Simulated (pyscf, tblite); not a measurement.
# Routes from `[AlH2][PH2]` + `[OH2]`

Candidate steps break at most two bonds and form at most two. Each was searched with GFN2-xTB (tblite) first. Single points on ωB97X-D3(BJ)/def2-SVP structures (PySCF, gas phase). Energies: ωB97M-D3(BJ)/def2-TZVP, eV, from the separated reactants, singlet surface; ΔG‡ with ideal gas, 1 atm, RRHO with modes under 100 cm⁻¹ raised to 100, one conformer, R ln 2 for chiral ones without a mode under 150 cm⁻¹.

| products | type | ΔE‡ | ΔE | ΔG‡ 298 K | ΔG‡ 900 K | ν‡ (cm⁻¹) |
|---|---|---|---|---|---|---|
| HO–AlH–PH₂ + H₂ | four-centre exchange | -0.22 | -1.28 | 0.20 | 1.13 | 1302i |
| PH₃ + HO–AlH₂ | four-centre exchange | -0.22 | -1.04 | 0.18 | 1.11 | 1257i |

Row 1: On the reactant side the descent ends in an adduct with a Al–O contact, 0.99 eV under the separated species and 0.73 eV under the saddle at ωB97X-D3(BJ)/def2-TZVP. Row 2: On the reactant side the descent ends in an adduct with a Al–O contact, 0.99 eV under the separated species and 0.69 eV under the saddle at ωB97X-D3(BJ)/def2-TZVP. On the product side the descent ends in an adduct with a Al–P contact, 0.67 eV under the separated species and 1.25 eV under the saddle at ωB97X-D3(BJ)/def2-TZVP. 

Candidates for which no direct saddle was found, with how the search ended (this doesn't prove that none exists):
- HO–PH–AlH₂ + H₂: search ended on a saddle between other species

Plain bond fissions and candidates not yet searched are not listed, and one of them may be faster. Each barrier is that of the saddle found; lower ones may exist.
